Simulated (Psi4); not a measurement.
# [S3]2− ([S3]2-) at MP2/cc-pVTZ

Aim: the vertical ionisation energy of [S3]2− ([S3]2-) at MP2/cc-pVTZ, from 2 runs. 

The calculation is run with Psi4 1.11.

1 further run of the same task is left out (set aside as unsound or not needed).

### 1 The molecule

The species is [S3]2− (3 atoms), meant as a singlet with charge -2. The coordinates come from a GFN2-xTB relaxation.

Bond lengths: S1–S2 2.028 Å, S2–S3 2.028 Å. Angles: S1–S2–S3 112.4°.

### 2 The energy at MP2/cc-pVTZ

Input file s3.dat:

```
memory 1.6 GB

molecule geom {
  -2 1
  S
  S 1 r2
  S 2 r3 1 a3

  r2 = 2.0283
  r3 = 2.028093
  a3 = 112.36369
  units angstrom
  symmetry c1
  no_reorient
  no_com
}

set globals {
  basis cc-pVTZ
  puream true
  e_convergence 1e-09
  d_convergence 1e-08
  scf_type pk
  num_frozen_docc 15
  mp2_type conv
}

energy_value, wavefunction = energy('mp2', return_wfn=True)
```

Command:

```console
$ psi4 s3.dat s3.out -n 1
```

s3.out:

```text
Psi4 1.11 release

   => Loading Basis Set <=

    Name: CC-PVTZ
    Role: ORBITAL
    Keyword: BASIS

         ---------------------------------------------------------
                                   SCF
                              RHF Reference
                        1 Threads,   1525 MiB Core
         ---------------------------------------------------------

  ==> Geometry <==

    Molecular point group: c1
    Full point group: Cs

    Geometry (in Angstrom), charge = -2, multiplicity = 1:

       Center              X                  Y                   Z               Mass
    ------------   -----------------  -----------------  -----------------  -----------------
         S           -0.625184912485     1.609419241431     0.000000000000    31.972071174400
         S           -0.625184912485    -0.418880758569     0.000000000000    31.972071174400
         S            1.250369824970    -1.190538482861     0.000000000000    31.972071174400

  Running in c1 symmetry.

  Rotational constants: A =      0.62069  B =      0.09285  C =      0.08077 [cm^-1]
  Rotational constants: A =  18607.81475  B =   2783.52335  C =   2421.32057 [MHz]
  Nuclear repulsion =  173.783655171678504

  Charge       = -2
  Multiplicity = 1
  Electrons    = 50
  Nalpha       = 25
  Nbeta        = 25

  ==> Algorithm <==

  SCF Algorithm Type is PK.
  DIIS enabled.
  MOM disabled.
  Fractional occupation disabled.
  Guess Type is SAD.
  Energy threshold   = 1.00e-09
  Density threshold  = 1.00e-08
  Integral threshold = 1.00e-12

  ==> Primary Basis <==

  Basis Set: CC-PVTZ
    Blend: CC-PVTZ
    Number of shells: 36
    Number of basis functions: 102
    Number of Cartesian functions: 117
    Spherical Harmonics?: true
    Max angular momentum: 3

  ==> Integral Setup <==

  Using in-core PK algorithm.
   Calculation information:
      Number of atoms:                   3
      Number of AO shells:              36
      Number of primitives:            180
      Number of atomic orbitals:       117
      Number of basis functions:       102

      Integral cutoff                 1.00e-12
      Number of threads:                 1

  Performing in-core PK
  Using 27599262 doubles for integral storage.
  We computed 220358 shell quartets total.
  Whereas there are 222111 unique shell quartets.

  ==> DiskJK: Disk-Based J/K Matrices <==

    J tasked:                  Yes
    K tasked:                  Yes
    wK tasked:                  No
    Memory [MiB]:             1144
    Schwarz Cutoff:          1E-12

  Minimum eigenvalue in the overlap matrix is 3.4045580131E-03.
  Reciprocal condition number of the overlap matrix is 8.5672157239E-04.
    Using symmetric orthogonalization.

  ==> Pre-Iterations <==

  SCF Guess: Superposition of Atomic Densities via on-the-fly atomic UHF (no occupation information).

   -------------------------
    Irrep   Nso     Nmo
   -------------------------
     A        102     102
   -------------------------
    Total     102     102
   -------------------------

  ==> Iterations <==

                        Total Energy        Delta E     RMS |[F,P]|

   @RHF iter SAD: -1192.00755955476416   -1.19201e+03   0.00000e+00
   @RHF iter   1: -1192.42748619127110   -4.19927e-01   3.78916e-03 DIIS/ADIIS
   @RHF iter   2: -1192.51851988174712   -9.10337e-02   1.53417e-03 DIIS/ADIIS
   @RHF iter   3: -1192.52984368585635   -1.13238e-02   2.49584e-04 DIIS/ADIIS
   @RHF iter   4: -1192.53063127534847   -7.87589e-04   9.54010e-05 DIIS
   @RHF iter   5: -1192.53078382056015   -1.52545e-04   2.71285e-05 DIIS
   @RHF iter   6: -1192.53079799939474   -1.41788e-05   9.26135e-06 DIIS
   @RHF iter   7: -1192.53079974536467   -1.74597e-06   4.26274e-06 DIIS
   @RHF iter   8: -1192.53080012284772   -3.77483e-07   1.62524e-06 DIIS
   @RHF iter   9: -1192.53080018567152   -6.28238e-08   2.94684e-07 DIIS
   @RHF iter  10: -1192.53080018777837   -2.10684e-09   8.33782e-08 DIIS
   @RHF iter  11: -1192.53080018796163   -1.83263e-10   2.39748e-08 DIIS
   @RHF iter  12: -1192.53080018797732   -1.56888e-11   4.73830e-09 DIIS
  Energy and wave function converged.

  ==> Post-Iterations <==

    Orbital Energies [Eh]
    ---------------------

    Doubly Occupied:

       1A    -91.582264     2A    -91.513422     3A    -91.513420
       4A     -8.580425     5A     -8.516474     6A     -8.516468
       7A     -6.261953     8A     -6.260703     9A     -6.259843
      10A     -6.198091    11A     -6.198089    12A     -6.196188
      13A     -6.196186    14A     -6.195913    15A     -6.195912
      16A     -0.642607    17A     -0.492602    18A     -0.342102
      19A     -0.093485    20A     -0.077244    21A     -0.072910
      22A      0.040750    23A      0.057705    24A      0.063361
      25A      0.124315

    Virtual:

      26A      0.490438    27A      0.529002    28A      0.723306
      29A      0.724439    30A      0.762145    31A      0.768839
      32A      0.781176    33A      0.807178    34A      0.813802
      35A      0.832504    36A      0.837385    37A      0.851286
      38A      0.863606    39A      0.864180    40A      0.878260
      41A      0.955304    42A      0.971526    43A      0.989816
      44A      0.996974    45A      1.068766    46A      1.111933
      47A      1.146354    48A      1.239200    49A      1.243801
      50A      1.273016    51A      1.282952    52A      1.346833
      53A      1.545485    54A      1.547872    55A      2.069864
      56A      2.079222    57A      2.087783    58A      2.097957
      59A      2.152558    60A      2.191899    61A      2.192574
      62A      2.239813    63A      2.269949    64A      2.283711
      65A      2.289317    66A      2.291117    67A      2.305135
      68A      2.319776    69A      2.325383    70A      2.338084
      71A      2.350146    72A      2.366414    73A      2.383943
      74A      2.387204    75A      2.388192    76A      2.393089
      77A      2.411018    78A      2.419102    79A      2.463860
      80A      2.489456    81A      2.552967    82A      2.615464
      83A      2.616044    84A      2.641260    85A      2.674445
      86A      2.676730    87A      2.683617    88A      2.690380
      89A      2.697876    90A      2.704449    91A      2.734251
      92A      3.053715    93A      3.121031    94A      3.170349
      95A      3.179649    96A      3.180749    97A      3.245723
      98A      3.674958    99A      3.931319   100A      4.201792
     101A      4.918401   102A      5.354306

    Final Occupation by Irrep:
              A
    DOCC [    25 ]
    NA   [    25 ]
    NB   [    25 ]

  @RHF Final Energy: -1192.53080018797732

   => Energetics <=

    Nuclear Repulsion Energy =            173.7836551716785038
    One-Electron Energy =               -2017.3885683882335798
    Two-Electron Energy =                 651.0741130285780400
    Total Energy =                      -1192.5308001879770927

Computation Completed

Properties will be evaluated at   0.000000,   0.000000,   0.000000 [a0]

Properties computed using the SCF density matrix

 Multipole Moments:

 ------------------------------------------------------------------------------------
     Multipole            Electronic (a.u.)      Nuclear  (a.u.)        Total (a.u.)
 ------------------------------------------------------------------------------------

 L = 1.  Multiply by 2.5417464519 to convert [e a0] to [Debye]
 Dipole X            :         -0.5196068            0.0000000           -0.5196068
 Dipole Y            :         -0.3483538           -0.0000000           -0.3483538
 Dipole Z            :         -0.0000000            0.0000000           -0.0000000
 Magnitude           :                                                    0.6255730

 ------------------------------------------------------------------------------------

	total time  =         11 seconds =       0.18 minutes
 MINTS: Wrapper to libmints.

   Calculation information:
      Number of threads:                 1
      Number of atoms:                   3
      Number of AO shells:              36
      Number of SO shells:              36
      Number of primitives:            180
      Number of atomic orbitals:       117
      Number of basis functions:       102

      Number of irreps:                  1
      Integral cutoff                 1.00e-12
      Number of functions per irrep: [ 102 ]

 OEINTS: Overlap, kinetic, potential, dipole, and quadrupole integrals
         stored in file 35.

      Computing two-electron integrals...done
      Computed 6172402 non-zero two-electron integrals.
        Stored in file 33.

  Module OCC Options:
  ----------------------------------------------------------------------------
  ACTIVE                        => (empty)
  BASIS_RELATIVISTIC            => (empty)
  BENCH                         => (empty)
  CACHELEVEL                    => (empty)
  CCL_ENERGY                    => (empty)
  CC_MAXITER                    => (empty)
  CC_TYPE                       => (empty)
  CEPA_OS_SCALE                 => (empty)
  CEPA_SOS_SCALE                => (empty)
  CEPA_SS_SCALE                 => (empty)
  CEPA_TYPE                     => (empty)
  CI_TYPE                       => (empty)
  CUBEPROP_BASIS_FUNCTIONS      => (empty)
  CUBEPROP_FILEPATH             => (empty)
  CUBEPROP_ISOCONTOUR_THRESHOLD => (empty)
  CUBEPROP_ORBITALS             => (empty)
  CUBEPROP_TASKS                => (empty)
  CUBIC_BASIS_TOLERANCE         => (empty)
  CUBIC_BLOCK_MAX_POINTS        => (empty)
  CUBIC_GRID_OVERAGE            => (empty)
  CUBIC_GRID_SPACING            => (empty)
  CUTOFF                        => (empty)
  DDX                           => (empty)
  DEBUG                         => (empty)
  DERTYPE                       => (empty)
  DF_BASIS_CC                   => (empty)
  DIE_IF_NOT_CONVERGED          => (empty)
  DIIS_MAX_VECS                 => (empty)
  DIIS_MIN_VECS                 => (empty)
  DKH_ORDER                     => (empty)
  DOCC                          => (empty)
  DO_DIIS                       => (empty)
  DO_LEVEL_SHIFT                => (empty)
  DO_SCS                        => (empty)
  DO_SOS                        => (empty)
  E3_SCALE                      => (empty)
  EA_POLES                      => (empty)
  EKT_EA                        => (empty)
  EKT_IP                        => (empty)
  EP_EA_POLES                   => (empty)
  EP_IP_POLES                   => (empty)
  EP_MAXITER                    => (empty)
  EXTERNAL_POTENTIAL_SYMMETRY   => (empty)
  E_CONVERGENCE                 => 1e-09           !
  FREEZE_CORE                   => (empty)
  FREEZE_CORE_POLICY            => (empty)
  FROZEN_DOCC                   => (empty)
  FROZEN_UOCC                   => (empty)
  INTEGRAL_PACKAGE              => (empty)
  IP_POLES                      => (empty)
  LEVEL_SHIFT                   => (empty)
  LITERAL_CFOUR                 => (empty)
  LS_THC_BASIS_TOLERANCE        => (empty)
  LS_THC_DF                     => (empty)
  LS_THC_PRUNING_SCHEME         => (empty)
  LS_THC_RADIAL_POINTS          => (empty)
  LS_THC_SPHERICAL_POINTS       => (empty)
  LS_THC_S_EPSILON              => (empty)
  LS_THC_WEIGHTS_TOLERANCE      => (empty)
  MAT_NUM_COLUMN_PRINT          => (empty)
  MAX_MOGRAD_CONVERGENCE        => (empty)
  MAX_RADIAL_MOMENT             => (empty)
  MBIS_D_CONVERGENCE            => (empty)
  MBIS_MAXITER                  => (empty)
  MBIS_PRUNING_SCHEME           => (empty)
  MBIS_RADIAL_POINTS            => (empty)
  MBIS_SPHERICAL_POINTS         => (empty)
  MOGRAD_DAMPING                => (empty)
  MOLDEN_WITH_VIRTUAL           => (empty)
  MO_MAXITER                    => (empty)
  MO_READ                       => (empty)
  MO_STEP_MAX                   => (empty)
  MO_WRITE                      => (empty)
  MP2_OS_SCALE                  => (empty)
  MP2_SOS_SCALE                 => (empty)
  MP2_SOS_SCALE2                => (empty)
  MP2_SS_SCALE                  => (empty)
  MP2_TYPE                      => CONV            !
  MP_TYPE                       => (empty)
  NAT_ORBS                      => (empty)
  NUM_FROZEN_DOCC               => 15              !
  NUM_FROZEN_UOCC               => (empty)
  NUM_GPUS                      => (empty)
  OCC_ORBS_PRINT                => (empty)
  OEPROP                        => (empty)
  OPT_METHOD                    => (empty)
  ORBITAL_OPTIMIZER_PACKAGE     => (empty)
  ORB_OPT                       => FALSE           !
  ORB_RESP_SOLVER               => (empty)
  ORTH_TYPE                     => (empty)
  OS_SCALE                      => (empty)
  PARENT_SYMMETRY               => (empty)
  PCG_BETA_TYPE                 => (empty)
  PCG_CONVERGENCE               => (empty)
  PCG_MAXITER                   => (empty)
  PCM                           => (empty)
  PE                            => (empty)
  PRINT                         => (empty)
  PRINT_NOONS                   => (empty)
  PROPERTIES                    => (empty)
  PROPERTIES_ORIGIN             => (empty)
  PUREAM                        => TRUE            !
  QC_MODULE                     => (empty)
  RAS1                          => (empty)
  RAS2                          => (empty)
  RAS3                          => (empty)
  RAS4                          => (empty)
  RELATIVISTIC                  => (empty)
  RELAXED                       => (empty)
  REMP_A                        => (empty)
  RESTRICTED_DOCC               => (empty)
  RESTRICTED_UOCC               => (empty)
  RMS_MOGRAD_CONVERGENCE        => (empty)
  R_CONVERGENCE                 => (empty)
  SCF_TYPE                      => PK              !
  SCREENING                     => (empty)
  SCS_TYPE                      => (empty)
  SOCC                          => (empty)
  SOS_TYPE                      => (empty)
  SPIN_SCALE_TYPE               => NONE            !
  SS_SCALE                      => (empty)
  SYMMETRIZE                    => (empty)
  TPDM_ABCD_TYPE                => (empty)
  WFN                           => (empty)
  WFN_TYPE                      => OMP2            !
  WRITER_FILE_LABEL             => (empty)
  ZORA_BASIS_TOLERANCE          => (empty)
  ZORA_NR_DEBUG                 => (empty)
  ZORA_PRUNING_SCHEME           => (empty)
  ZORA_RADIAL_POINTS            => (empty)
  ZORA_SPHERICAL_POINTS         => (empty)

 ==============================================================================
 ==============================================================================
 ==============================================================================

                             MP2

 ==============================================================================
 ==============================================================================
 ==============================================================================

	MO spaces per irreps...

	IRREP   FC    OCC   VIR  FV
	==============================
	   A    15    10    77    0
	==============================

	Memory is   1600 MB
	Cost of iabc is     80 MB
	Cost of abcd is    264 MB
	Switching to the incore algorithm for iabc..
	Switching to the incore algorithm for abcd..

	Computing MP2 energy using SCF MOs (Canonical MP2)...
	==============================================================================
	Nuclear Repulsion Energy (a.u.)    :   173.78365517167850
	SCF Energy (a.u.)                  : -1192.53080018797732
	REF Energy (a.u.)                  : -1192.53080018797732
	Alpha-Alpha Contribution (a.u.)    :    -0.06808992871119
	Alpha-Beta Contribution (a.u.)     :    -0.39391650621431
	Beta-Beta Contribution (a.u.)      :    -0.06808992871119
	Scaled_SS Correlation Energy (a.u.):    -0.04539328580746
	Scaled_OS Correlation Energy (a.u.):    -0.47269980745717
	SCS-MP2 Total Energy (a.u.)        : -1193.04889328124227
	SOS-MP2 Total Energy (a.u.)        : -1193.00349999543459
	SCSN-MP2 Total Energy (a.u.)       : -1192.77047673704078
	SCS-MP2-VDW Total Energy (a.u.)    : -1193.10310324464285
	SOS-PI-MP2 Total Energy (a.u.)     : -1193.08228329667736
	MP2 Correlation Energy (a.u.)      :    -0.53009636363668
	MP2 Total Energy (a.u.)            : -1193.06089655161395
	==============================================================================

	total time  =          1 seconds =       0.02 minutes

    Psi4 run time: 0:00:21.56
```

It took 23 s on 1 thread of Intel Xeon 6975P-C (Granite Rapids), shared host; peak memory 0.62 GiB.

(Continued in part 2 of 2.)
